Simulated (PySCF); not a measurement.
Metal–ligand bonds in Cd(F)1–Y. Gas-phase values, no solvent. One relaxed conformer stands for each flexible species; it need not be the lowest. Multiplicities are imposed; where one is given, others were not computed. Strings in code marks are SMILES.

Quantity: electronic energy of homolysis of the metal–ligand bond (relaxed doublet parts, no counterpoise, zero-point or spin–orbit term), in kJ/mol.

Level 1: B3LYP-D3(BJ)/def2-TZVP // BP86-D3(BJ)/def2-SVP (PySCF)
Level 2: PBE-D3(BJ)/def2-TZVP // BP86-D3(BJ)/def2-SVP (PySCF)
Level 3: TPSSh-D3(BJ)/def2-TZVP // BP86-D3(BJ)/def2-SVP (PySCF)

| species | level 2 | level 3 |
|---|---|---|
| NH2: [Cd(F)(NH2)] | 290.5 | 273.4 |
| N(CH3)2: [Cd(F)(N(CH3)2)] | 210.1 | 202.5 |
| Cl: [Cd(F)(Cl)] | 373.5 | 372.4 |
| Br: [Cd(F)(Br)] | 342.4 | 345.4 |
| CH3: [Cd(F)(CH3)] | 281.9 | 266.9 |
| F: [Cd(F)2] | 436.0 | 416.3 |
| OH: [Cd(F)(OH)] | 340.4 | 321.5 |

What does level 1 give for each?


- NH2: [Cd(F)(NH2)]: 269.2
- N(CH3)2: [Cd(F)(N(CH3)2)]: 196.0
- Cl: [Cd(F)(Cl)]: 356.6
- Br: [Cd(F)(Br)]: 328.2
- CH3: [Cd(F)(CH3)]: 264.2
- F: [Cd(F)2]: 408.8
- OH: [Cd(F)(OH)]: 314.5
